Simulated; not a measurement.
Rock-salt EuSe was calculated with PBE-D4 (PAW).

Run with plane-wave cutoff 500 eV, spin-polarised with parallel moments, scalar-relativistic PAW data made under PBE.

Computed at the level's own relaxed cell.

Problem. What does this level give for the volume per atom and lattice constant a?

Solution. 
volume per atom: 27.33 Å³/atom
lattice constant a: 6.025 Å

Note: the magnetic order was assumed, not searched for or taken from measurement; the 4f shell is treated without U or exact exchange, so its levels and filling can be wrong; the volume lies 8 % below that of the published cell.

Spin–orbit coupling is not included.

Static lattice: no zero-point or thermal effects.

The program is a quantum-chemistry and plane-wave code.
